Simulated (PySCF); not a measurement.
# HO···CN: magnetic exchange, part 3 of 3

PySCF 2.14.0. Atoms count from 0. Earlier steps stand in the parts before.

### Step 6. Magnetic exchange: HF/def2-TZVP

What the job is given:

```
{"job": {"kind": "bs", "xc": "HF", "grid": 1, "basis": "def2-TZVP", "rks": true}, "charge": 0, "high_spin_multiplicity": 3, "spin_sites": [[[0, 1], 1], [[2, 3], 1]]}
O      0.240800     0.283900    -1.846000
H     -0.722500     0.283900    -1.846000
C      0.240800     0.283900     1.846000
N      0.240800    -0.851800     1.846000
```

Method: HF/def2-TZVP high-spin, broken-symmetry and restricted single points, gas phase.

Log:

```text
high-spin state, multiplicity 3
final grid: 17952 points
cycle   1  E = -167.0814301037  dE =  2.995e-01  |g| = 6.753e-01  |ddm| = 1.073e+00
cycle   2  E = -162.5919988750  dE =  4.489e+00  |g| = 1.894e+00  |ddm| = 1.814e+00
cycle   3  E = -167.2023419758  dE = -4.610e+00  |g| = 4.688e-01  |ddm| = 1.768e+00
cycle   4  E = -167.3078690868  dE = -1.055e-01  |g| = 2.354e-01  |ddm| = 2.530e-01
cycle   5  E = -167.4800750867  dE = -1.722e-01  |g| = 2.396e-01  |ddm| = 4.125e-01
cycle   6  E = -167.5360441653  dE = -5.597e-02  |g| = 2.758e-01  |ddm| = 1.423e-01
cycle   7  E = -167.6162262013  dE = -8.018e-02  |g| = 2.252e-01  |ddm| = 2.900e-01
cycle   8  E = -167.6228714781  dE = -6.645e-03  |g| = 2.106e-01  |ddm| = 7.643e-02
cycle   9  E = -167.6184059948  dE =  4.465e-03  |g| = 2.349e-01  |ddm| = 1.363e-01
cycle  10  E = -167.6179131419  dE =  4.929e-04  |g| = 2.385e-01  |ddm| = 3.052e-02
[... 15 cycles left out ...]
cycle  26  E = -167.6446147588  dE =  5.767e-04  |g| = 9.245e-03  |ddm| = 4.978e-02
cycle  27  E = -167.6439417546  dE =  6.730e-04  |g| = 9.198e-03  |ddm| = 6.678e-02
cycle  28  E = -167.6439245904  dE =  1.716e-05  |g| = 9.416e-03  |ddm| = 2.313e-02
cycle  29  E = -167.6437471903  dE =  1.774e-04  |g| = 9.780e-03  |ddm| = 1.882e-02
cycle  30  E = -167.6437401475  dE =  7.043e-06  |g| = 9.551e-03  |ddm| = 1.689e-02
cycle  31  E = -167.6436565734  dE =  8.357e-05  |g| = 7.620e-03  |ddm| = 2.695e-02
cycle  32  E = -167.6429937002  dE =  6.629e-04  |g| = 5.149e-03  |ddm| = 8.308e-02
cycle  33  E = -167.6427367671  dE =  2.569e-04  |g| = 5.207e-03  |ddm| = 5.329e-02
cycle  34  E = -167.6427165405  dE =  2.023e-05  |g| = 3.813e-03  |ddm| = 5.823e-03
cycle  35  E = -167.6426563206  dE =  6.022e-05  |g| = 3.768e-03  |ddm| = 2.699e-02
SCF not converged, last energy = -167.6426563206
restart with level shift 0.3
final grid: 17952 points
cycle   1  E = -167.6426725295  dE = -1.621e-05  |g| = 2.763e-03  |ddm| = 2.486e-03
cycle   2  E = -167.6426854203  dE = -1.289e-05  |g| = 2.508e-03  |ddm| = 2.143e-03
cycle   3  E = -167.6426996525  dE = -1.423e-05  |g| = 2.333e-03  |ddm| = 2.466e-03
cycle   4  E = -167.6427282481  dE = -2.860e-05  |g| = 2.094e-03  |ddm| = 5.307e-03
cycle   5  E = -167.6427507860  dE = -2.254e-05  |g| = 2.015e-03  |ddm| = 4.378e-03
cycle   6  E = -167.6427728535  dE = -2.207e-05  |g| = 1.998e-03  |ddm| = 4.322e-03
cycle   7  E = -167.6427799591  dE = -7.106e-06  |g| = 2.048e-03  |ddm| = 1.421e-03
cycle   8  E = -167.6427834514  dE = -3.492e-06  |g| = 2.087e-03  |ddm| = 6.893e-04
cycle   9  E = -167.6427837130  dE = -2.616e-07  |g| = 2.124e-03  |ddm| = 1.383e-04
cycle  10  E = -167.6427777104  dE =  6.003e-06  |g| = 2.161e-03  |ddm| = 1.133e-03
...
cycle  60  E = -167.6425046310  dE = -2.367e-06  |g| = 9.191e-04  |ddm| = 9.429e-04
cycle  61  E = -167.6425092722  dE = -4.641e-06  |g| = 9.067e-04  |ddm| = 1.892e-03
cycle  62  E = -167.6425056838  dE =  3.588e-06  |g| = 1.022e-03  |ddm| = 1.658e-03
cycle  63  E = -167.6425042980  dE =  1.386e-06  |g| = 9.976e-04  |ddm| = 6.238e-04
cycle  64  E = -167.6424962092  dE =  8.089e-06  |g| = 1.180e-03  |ddm| = 3.180e-03
cycle  65  E = -167.6424970422  dE = -8.330e-07  |g| = 9.728e-04  |ddm| = 4.943e-04
cycle  66  E = -167.6424937203  dE =  3.322e-06  |g| = 1.036e-03  |ddm| = 1.311e-03
cycle  67  E = -167.6424924666  dE =  1.254e-06  |g| = 9.963e-04  |ddm| = 6.841e-04
cycle  68  E = -167.6424910984  dE =  1.368e-06  |g| = 9.924e-04  |ddm| = 6.086e-04
cycle  69  E = -167.6424911218  dE = -2.333e-08  |g| = 9.670e-04  |ddm| = 9.279e-04
cycle  70  E = -167.6424943259  dE = -3.204e-06  |g| = 9.227e-04  |ddm| = 1.698e-03
SCF not converged, last energy = -167.6424943259

broken-symmetry state, M_S = 0, start: spins of the second site flipped
final grid: 17952 points
cycle   1  E = -167.6359374845  dE = -1.403e-02  |g| = 5.467e-02  |ddm| = 8.941e-02
cycle   2  E = -167.6394955026  dE = -3.558e-03  |g| = 3.068e-02  |ddm| = 4.796e-02
cycle   3  E = -167.6417010578  dE = -2.206e-03  |g| = 1.460e-02  |ddm| = 5.267e-02
cycle   4  E = -167.6423355695  dE = -6.345e-04  |g| = 8.166e-03  |ddm| = 3.177e-02
cycle   5  E = -167.6424867493  dE = -1.512e-04  |g| = 4.381e-03  |ddm| = 1.420e-02
cycle   6  E = -167.6425480326  dE = -6.128e-05  |g| = 2.678e-03  |ddm| = 9.161e-03
cycle   7  E = -167.6425776743  dE = -2.964e-05  |g| = 2.017e-03  |ddm| = 6.045e-03
cycle   8  E = -167.6426006254  dE = -2.295e-05  |g| = 1.691e-03  |ddm| = 5.463e-03
cycle   9  E = -167.6426156410  dE = -1.502e-05  |g| = 1.688e-03  |ddm| = 3.670e-03
cycle  10  E = -167.6426180552  dE = -2.414e-06  |g| = 1.696e-03  |ddm| = 5.772e-04
[... 15 cycles left out ...]
cycle  26  E = -167.6425135835  dE =  8.175e-05  |g| = 2.169e-03  |ddm| = 2.582e-02
cycle  27  E = -167.6424825466  dE =  3.104e-05  |g| = 1.787e-03  |ddm| = 1.157e-02
cycle  28  E = -167.6424514446  dE =  3.110e-05  |g| = 1.679e-03  |ddm| = 1.203e-02
cycle  29  E = -167.6422683608  dE =  1.831e-04  |g| = 2.992e-03  |ddm| = 6.812e-02
cycle  30  E = -167.6424167494  dE = -1.484e-04  |g| = 1.966e-03  |ddm| = 5.466e-02
cycle  31  E = -167.6425231396  dE = -1.064e-04  |g| = 2.817e-03  |ddm| = 4.200e-02
cycle  32  E = -167.6425002717  dE =  2.287e-05  |g| = 2.560e-03  |ddm| = 8.824e-03
cycle  33  E = -167.6424833044  dE =  1.697e-05  |g| = 2.388e-03  |ddm| = 7.987e-03
cycle  34  E = -167.6424559875  dE =  2.732e-05  |g| = 2.243e-03  |ddm| = 1.112e-02
cycle  35  E = -167.6424613793  dE = -5.392e-06  |g| = 2.316e-03  |ddm| = 3.404e-03
SCF not converged, last energy = -167.6424613793
restart with level shift 0.3
final grid: 17952 points
cycle   1  E = -167.6340929249  dE = -1.219e-02  |g| = 6.331e-02  |ddm| = 6.881e-02
cycle   2  E = -167.6379149613  dE = -3.822e-03  |g| = 3.827e-02  |ddm| = 4.231e-02
cycle   3  E = -167.6405412740  dE = -2.626e-03  |g| = 2.165e-02  |ddm| = 4.580e-02
cycle   4  E = -167.6419189245  dE = -1.378e-03  |g| = 1.094e-02  |ddm| = 4.171e-02
cycle   5  E = -167.6422887851  dE = -3.699e-04  |g| = 6.738e-03  |ddm| = 2.069e-02
cycle   6  E = -167.6424382692  dE = -1.495e-04  |g| = 4.079e-03  |ddm| = 1.378e-02
cycle   7  E = -167.6424988119  dE = -6.054e-05  |g| = 2.645e-03  |ddm| = 8.640e-03
cycle   8  E = -167.6425242199  dE = -2.541e-05  |g| = 1.872e-03  |ddm| = 5.283e-03
cycle   9  E = -167.6425405375  dE = -1.632e-05  |g| = 1.437e-03  |ddm| = 4.402e-03
cycle  10  E = -167.6425493600  dE = -8.822e-06  |g| = 1.320e-03  |ddm| = 2.615e-03
...
cycle  60  E = -167.6424090092  dE =  1.221e-05  |g| = 1.306e-03  |ddm| = 5.167e-03
cycle  61  E = -167.6424045509  dE =  4.458e-06  |g| = 1.112e-03  |ddm| = 1.993e-03
cycle  62  E = -167.6424155196  dE = -1.097e-05  |g| = 8.993e-04  |ddm| = 4.652e-03
cycle  63  E = -167.6424165184  dE = -9.988e-07  |g| = 8.976e-04  |ddm| = 5.609e-04
cycle  64  E = -167.6424155987  dE =  9.198e-07  |g| = 9.449e-04  |ddm| = 7.073e-04
cycle  65  E = -167.6424141813  dE =  1.417e-06  |g| = 9.658e-04  |ddm| = 9.225e-04
cycle  66  E = -167.6424165807  dE = -2.399e-06  |g| = 8.964e-04  |ddm| = 1.040e-03
cycle  67  E = -167.6424187397  dE = -2.159e-06  |g| = 8.952e-04  |ddm| = 1.027e-03
cycle  68  E = -167.6424221152  dE = -3.375e-06  |g| = 8.811e-04  |ddm| = 1.438e-03
cycle  69  E = -167.6424203177  dE =  1.797e-06  |g| = 9.515e-04  |ddm| = 8.076e-04
cycle  70  E = -167.6424184771  dE =  1.841e-06  |g| = 9.708e-04  |ddm| = 8.557e-04
SCF not converged, last energy = -167.6424184771

<S^2> high spin = 2.1061, broken symmetry = 1.1055
E(HS) - E(BS) = -16.65 cm-1
J_noodleman = 16.65 cm-1
J_unprojected = 8.32 cm-1
J_yamaguchi = 16.64 cm-1

restricted closed-shell singlet
final grid: 17952 points
cycle   1  E = -162.4690989048  dE =  4.527e+00  |g| = 2.658e+00  |ddm| = 2.632e+00
cycle   2  E = -132.9141509736  dE =  2.955e+01  |g| = 7.337e+00  |ddm| = 9.526e+00
cycle   3  E = -161.7681539475  dE = -2.885e+01  |g| = 3.766e+00  |ddm| = 8.657e+00
cycle   4  E = -165.8549329517  dE = -4.087e+00  |g| = 2.306e+00  |ddm| = 2.650e+00
cycle   5  E = -166.7018314858  dE = -8.469e-01  |g| = 1.415e+00  |ddm| = 1.094e+00
cycle   6  E = -167.0065952767  dE = -3.048e-01  |g| = 8.369e-01  |ddm| = 5.987e-01
cycle   7  E = -167.1270263019  dE = -1.204e-01  |g| = 4.908e-01  |ddm| = 3.947e-01
cycle   8  E = -166.9215163413  dE =  2.055e-01  |g| = 1.271e+00  |ddm| = 1.379e+00
cycle   9  E = -166.9946488153  dE = -7.313e-02  |g| = 1.156e+00  |ddm| = 1.262e-01
cycle  10  E = -167.0394855098  dE = -4.484e-02  |g| = 1.081e+00  |ddm| = 8.456e-02
[... 15 cycles left out ...]
cycle  26  E = -167.3992398672  dE = -2.474e-03  |g| = 4.104e-02  |ddm| = 2.089e-01
cycle  27  E = -167.3969347135  dE =  2.305e-03  |g| = 4.943e-02  |ddm| = 1.664e-01
cycle  28  E = -167.3968206976  dE =  1.140e-04  |g| = 4.458e-02  |ddm| = 2.273e-02
cycle  29  E = -167.3915490342  dE =  5.272e-03  |g| = 1.006e-01  |ddm| = 2.237e-01
cycle  30  E = -167.3872379223  dE =  4.311e-03  |g| = 1.439e-01  |ddm| = 6.680e-02
cycle  31  E = -167.3837445481  dE =  3.493e-03  |g| = 1.706e-01  |ddm| = 6.362e-02
cycle  32  E = -167.3843795108  dE = -6.350e-04  |g| = 1.662e-01  |ddm| = 1.200e-02
cycle  33  E = -167.3862984776  dE = -1.919e-03  |g| = 1.510e-01  |ddm| = 2.542e-02
cycle  34  E = -167.3910173662  dE = -4.719e-03  |g| = 1.037e-01  |ddm| = 6.190e-02
cycle  35  E = -167.3959164948  dE = -4.899e-03  |g| = 1.908e-02  |ddm| = 1.412e-01
SCF not converged, last energy = -167.3959164948
restart with level shift 0.3
final grid: 17952 points
cycle   1  E = -166.7229332960  dE =  2.734e-01  |g| = 1.607e+00  |ddm| = 1.563e+00
cycle   2  E = -166.3701834551  dE =  3.527e-01  |g| = 2.116e+00  |ddm| = 1.854e+00
cycle   3  E = -166.9272302168  dE = -5.570e-01  |g| = 1.038e+00  |ddm| = 4.889e-01
cycle   4  E = -167.1125349862  dE = -1.853e-01  |g| = 5.166e-01  |ddm| = 3.638e-01
cycle   5  E = -167.1755610287  dE = -6.303e-02  |g| = 1.944e-01  |ddm| = 3.297e-01
cycle   6  E = -167.1993158132  dE = -2.375e-02  |g| = 1.142e-01  |ddm| = 2.358e-01
cycle   7  E = -167.2426575014  dE = -4.334e-02  |g| = 1.645e-01  |ddm| = 2.662e-01
cycle   8  E = -167.2973634092  dE = -5.471e-02  |g| = 3.652e-01  |ddm| = 3.879e-01
cycle   9  E = -167.2523789815  dE =  4.498e-02  |g| = 7.225e-01  |ddm| = 3.505e-01
cycle  10  E = -167.1545226357  dE =  9.786e-02  |g| = 9.777e-01  |ddm| = 2.710e-01
...
cycle  60  E = -167.3884621243  dE = -1.340e-06  |g| = 1.494e-03  |ddm| = 1.774e-03
cycle  61  E = -167.3884722026  dE = -1.008e-05  |g| = 1.547e-03  |ddm| = 5.202e-03
cycle  62  E = -167.3884851472  dE = -1.294e-05  |g| = 1.494e-03  |ddm| = 6.805e-03
cycle  63  E = -167.3885025701  dE = -1.742e-05  |g| = 1.672e-03  |ddm| = 9.164e-03
cycle  64  E = -167.3885185203  dE = -1.595e-05  |g| = 1.709e-03  |ddm| = 8.271e-03
cycle  65  E = -167.3885256491  dE = -7.129e-06  |g| = 1.563e-03  |ddm| = 3.601e-03
cycle  66  E = -167.3885288519  dE = -3.203e-06  |g| = 1.536e-03  |ddm| = 1.730e-03
cycle  67  E = -167.3885314077  dE = -2.556e-06  |g| = 1.501e-03  |ddm| = 1.346e-03
cycle  68  E = -167.3885181164  dE =  1.329e-05  |g| = 1.861e-03  |ddm| = 7.214e-03
cycle  69  E = -167.3885210800  dE = -2.964e-06  |g| = 1.449e-03  |ddm| = 1.587e-03
cycle  70  E = -167.3885228344  dE = -1.754e-06  |g| = 1.442e-03  |ddm| = 9.706e-04
SCF not converged, last energy = -167.3885228344
```

It took 15 s on 1 thread of Arm Neoverse N1, shared host; peak memory 0.27 GiB.

Diagnosis: the SCF of the high-spin and the broken-symmetry state did not converge, so J is no result here.

### Step 7. Magnetic exchange (CHNO (quartet)): HF/def2-TZVP

What the job is given:

```
{"job": {"kind": "bs", "xc": "HF", "basis": "def2-TZVP", "rks": true}, "charge": 0, "high_spin_multiplicity": 4, "spin_sites": [[[0, 1], 1], [[2, 3], 1]]}
O      0.240800     0.283900    -1.846000
H     -0.722500     0.283900    -1.846000
C      0.240800     0.283900     1.846000
N      0.240800    -0.851800     1.846000
```

Method: HF/def2-TZVP high-spin, broken-symmetry and restricted single points, gas phase.

Log:

```text
RuntimeError: Electron number 22 and spin 3 are not consistent
Note mol.spin = 2S = Nalpha - Nbeta, not 2S+1
```

Hardware: 1 thread of Arm Neoverse N1, shared host.

Diagnosis: Charge and multiplicity don't fit the number of electrons: an even count needs an odd multiplicity, and the reverse. Cure: mend the charge or the multiplicity.

### Step 8. Outcome

The summary covers parts 1 to 3.

| quantity | value |
| --- | --- |
| J (CASSCF) (step 2, CASSCF and SC-NEVPT2/def2-TZVP (2,2)) | 0 cm⁻¹ |
| J (NEVPT2) (step 2, CASSCF and SC-NEVPT2/def2-TZVP (2,2)) | -1 cm⁻¹ |
| low less high spin (NEVPT2) (step 2, CASSCF and SC-NEVPT2/def2-TZVP (2,2)) | 0.0 kcal/mol |
| diradical index y0 (step 2, CASSCF and SC-NEVPT2/def2-TZVP (2,2)) | 0.98 |
| runs | 5 failed, 0 ended on unsound input |

In words: J = -1 cm⁻¹ at CASSCF and SC-NEVPT2/def2-TZVP (2,2) (H = −2J S1·S2), so the coupling is negligible.
